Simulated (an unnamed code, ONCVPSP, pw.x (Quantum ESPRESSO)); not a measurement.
radium (Ra): does the ONCV potential hold in the solid?

Ra, optimised norm-conserving Vanderbilt (ONCV), made with ONCVPSP 4.0.1 (PBE, scalar-relativistic). Core [Xe] 4f14 5d10 6s2, reference 6p6 7s2. Waves: 7s: rc 3.70 bohr, ncon 4, nbas 8, qcut 1.4 1/bohr, 2 projectors, debl 1.7 Ha; 6p: rc 2.45 bohr, ncon 3, nbas 6, qcut 2.9 1/bohr, 2 projectors, debl 2.9 Ha; d scattering state at 0.06 Ha: rc 2.45 bohr, ncon 4, nbas 8, qcut 4.5 1/bohr, local. Local part: the d channel. Core correction: Teter function, fcfact 5.5, rcfact 1.65.

In the d channel the program set the typed energies aside and used 0.050 Ha.

Atomic tests: cutoffs needed: 4.4 Ha and 19 Ha (the cutoffs (Ha) at which the residual kinetic energy of the hardest occupied pseudo-wave falls to 1 and 0.1 mHa per electron) The cutoffs count occupied waves only; projector 2 of the p channel, the hardest unoccupied one, needs 19 Ha at the loose tolerance.; ghost test: no bound ghost flagged; GHOST(+) flagged for s at 35.7 eV; largest excitation error: -136 meV (all-electron minus pseudo) for 6p6 7s0, out of 4 test configurations.

Crystal test: fcc Ra in pw.x 7.5, no spin, 9³ k-points, Fermi–Dirac smearing 0.01 Ry, cutoffs 50/200 Ry. The reference is all-electron LAPW (unnamed code) with the same functional, mesh and smearing; V0 and B0 come from Birch–Murnaghan fits to the pressures at five volumes. Errors are pseudo minus all-electron; Δ is the rms difference of the E(V) curves that follow from these fits, minima aligned, over ±6 % about the mean V0. Mesh and smearing are coarse, so the numbers serve the comparison and aren't converged zero-temperature values; the lattice is a test structure that the element need not adopt.

The all-electron pressure does not pass through zero within these volumes, so pressures are compared.

Task: How far does the potential miss the all-electron equation of state?

Result: mean pressure error (GPa): +0.15. This is a poor potential for the solid. The generator flags a localised state at positive energy (s at 36 eV).

```tsv
V (Å³/atom)	P all-electron (GPa)	P pseudo (GPa)
64.820	0.85	1.04
66.526	0.60	0.77
68.232	0.38	0.53
69.938	0.19	0.31
71.644	0.01	0.11
```

Task: At the middle volume, how do free energy and pressure move when the wave cutoff is lowered (ecutrho kept at four times it)?

Result:

| cutoff (Ry) | shift of F (meV/atom) | shift of P (GPa) |
| --- | --- | --- |
| 22 | +59.8 | -0.09 |
| 30 | +48.7 | -0.15 |
| 40 | +4.2 | -0.08 |

Input at the middle volume:

```
&control
  calculation='scf', prefix='x', pseudo_dir='./', outdir='./tmp', tstress=.true., disk_io='none'
/
&system
  ibrav=0, nat=1, ntyp=1, ecutwfc=50, ecutrho=200, nbnd=11,
  occupations='smearing', smearing='fd', degauss=0.01
/
&electrons
  conv_thr=1e-09, mixing_beta=0.4, electron_maxstep=70
/
ATOMIC_SPECIES
Ra 1.0 Ra.UPF
CELL_PARAMETERS angstrom
  0.00000000 3.24329188 3.24329188
  3.24329188 0.00000000 3.24329188
  3.24329188 3.24329188 0.00000000
ATOMIC_POSITIONS crystal
Ra 0.0000 0.0000 0.0000
K_POINTS automatic
9 9 9 0 0 0
```

```bash
pw.x < Ra.scf.in > Ra.scf.out
```

Lines of the output:

```
Message from routine setup:
     using ibrav=0 with symmetry is DISCOURAGED, use correct ibrav instead
     lattice parameter (alat)  =       8.6676  a.u.
     unit-cell volume          =     460.4524 (a.u.)^3
     number of electrons       =         8.00
     number of Kohn-Sham states=           11
     kinetic-energy cutoff     =      50.0000  Ry
     charge density cutoff     =     200.0000  Ry
     scf convergence threshold =      1.0E-09
     Exchange-correlation= PBE
     number of k points=    35  Fermi-Dirac smearing, width (Ry)=  0.0100
     iteration #  1     ecut=    50.00 Ry     beta= 0.40
     total energy              =     -38.41016904 Ry
     estimated scf accuracy    <       0.00062873 Ry
     iteration #  2     ecut=    50.00 Ry     beta= 0.40
     total energy              =     -38.41021088 Ry
     estimated scf accuracy    <       0.00017588 Ry
     iteration #  3     ecut=    50.00 Ry     beta= 0.40
     total energy              =     -38.41022951 Ry
     estimated scf accuracy    <       0.00000798 Ry
     iteration #  4     ecut=    50.00 Ry     beta= 0.40
     total energy              =     -38.41023052 Ry
     estimated scf accuracy    <       0.00000014 Ry
     iteration #  5     ecut=    50.00 Ry     beta= 0.40
     total energy              =     -38.41023057 Ry
     estimated scf accuracy    <       0.00000005 Ry
     iteration #  6     ecut=    50.00 Ry     beta= 0.40
     total energy              =     -38.41023057 Ry
     estimated scf accuracy    <          3.1E-09 Ry
     iteration #  7     ecut=    50.00 Ry     beta= 0.40
     the Fermi energy is     5.4814 ev
!    total energy              =     -38.41023057 Ry
     estimated scf accuracy    <          2.8E-10 Ry
     smearing contrib. (-TS)   =      -0.00588649 Ry
     The total energy is F=E-TS. E is the sum of the following terms:
     one-electron contribution =      -1.32749639 Ry
     hartree contribution      =       3.42063382 Ry
     xc contribution           =     -16.55928912 Ry
     ewald contribution        =     -23.93819239 Ry
     convergence has been achieved in   7 iterations
          total   stress  (Ry/bohr**3)                   (kbar)     P=        5.29
     Message from routine punch:
     Nothing written, as per user request (disk_io='none')
```

The run at the middle volume (35 k-points, 7 iterations) took about 13 s on one core of a shared host (AMD EPYC 7R43 64-Core Processor, 256 threads, 1004 GiB, load 143).
